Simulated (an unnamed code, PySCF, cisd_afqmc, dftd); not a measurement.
Reaction: H2O2 (SMILES OO) → H2O2+ (parent SMILES OO, doublet) + e-
Each species at its own B3LYP-D3(BJ)/def2-TZVP minimum (unnamed code).

Quantity: adiabatic ionisation energy (0 K, zero-point energies from PySCF's Hessians at B3LYP-D3(BJ)/def2-TZVP), in eV. Radicals and triplets start from unrestricted determinants; spin-orbit coupling is neglected. Cores are frozen in correlated methods. Rows without X2C or -DK are non-relativistic. AFQMC is phaseless with a CISD trial state; ± is one standard error, without the phaseless bias. Outlying blocks are dropped, and bars are widened where a walk drifts. Over all cases where full CI ran beside it in this data, AFQMC minus full CI had a median of +0.1 mEh and passed +0.4 mEh in a tenth of the cases. CBS(X,Y): correlation extrapolated as X^-3, Hartree-Fock from the larger set (Q,5: extrapolated as (X+1)exp(-9√X)). A bracket is a step between two methods taken in the basis named. The functionals are non-relativistic, so their misses hold any scalar relativity. Double hybrids freeze cores in their MP2 part. 'core' is core correlation in cc-pwCVTZ, 'X2C' scalar relativity in cc-pVTZ-DK, both at CCSD(T).

Measured: 10.58 eV (CCCBDB table in ASE). This value is itself uncertain by some hundredths of an eV and probably a little low, so the smallest errors below don't rank the levels.

```json
[
 {"level": "HF/cc-pVQZ", "program": "unnamed code", "adiabatic ionisation energy (eV)": "9.64", "error against that value": "-0.94"},
 {"level": "HF/CBS(cc-pVQZ,cc-pV5Z)", "program": "unnamed code", "adiabatic ionisation energy (eV)": "9.65", "error against that value": "-0.93"},
 {"level": "CAM-B3LYP-D4/def2-TZVPD", "program": "unnamed code + dftd4", "adiabatic ionisation energy (eV)": "10.54", "error against that value": "-0.04"},
 {"level": "CAM-B3LYP/def2-TZVPD", "program": "unnamed code", "adiabatic ionisation energy (eV)": "10.54", "error against that value": "-0.04"},
 {"level": "wB97M-V/def2-TZVPD", "program": "unnamed code", "adiabatic ionisation energy (eV)": "10.46", "error against that value": "-0.12"},
 {"level": "B2GP-PLYP-D3(BJ)/def2-TZVPD", "program": "unnamed code + dftd3", "adiabatic ionisation energy (eV)": "10.47", "error against that value": "-0.11"},
 {"level": "MP2/cc-pVDZ", "program": "unnamed code", "adiabatic ionisation energy (eV)": "9.93", "error against that value": "-0.65"},
 {"level": "CCSD/cc-pV5Z", "program": "unnamed code", "adiabatic ionisation energy (eV)": "10.59", "error against that value": "0.01"},
 {"level": "CCSD/CBS(cc-pVTZ,cc-pVQZ)", "program": "unnamed code", "adiabatic ionisation energy (eV)": "10.62", "error against that value": "0.04"},
 {"level": "CCSD(T)/cc-pVQZ", "program": "unnamed code", "adiabatic ionisation energy (eV)": "10.55", "error against that value": "-0.03"},
 {"level": "CCSD(T)/CBS(cc-pVQZ,cc-pV5Z) + core + X2C", "program": "unnamed code", "adiabatic ionisation energy (eV)": "10.67", "error against that value": "0.09"},
 {"level": "CCSDT(Q)/cc-pVDZ", "program": "unnamed code", "adiabatic ionisation energy (eV)": "9.98", "error against that value": "-0.60"},
 {"level": "CCSDT(Q)/cc-pVTZ", "program": "unnamed code", "adiabatic ionisation energy (eV)": "10.40", "error against that value": "-0.18"},
 {"level": "AFQMC/CISD/cc-pVDZ", "program": "cisd_afqmc", "adiabatic ionisation energy (eV)": "10.02 ± 0.02", "error against that value": "-0.56"},
 {"level": "CCSD(T)/CBS(cc-pVQZ,cc-pV5Z) + [CCSDT(Q) - CCSD(T)]/cc-pVDZ + core + X2C", "program": "unnamed code", "adiabatic ionisation energy (eV)": "10.66", "error against that value": "0.08"},
 {"level": "CCSD(T)/CBS(cc-pVQZ,cc-pV5Z) + [CCSDT(Q) - CCSD(T)]/cc-pVTZ + core + X2C", "program": "unnamed code", "adiabatic ionisation energy (eV)": "10.66", "error against that value": "0.08"}
]
```
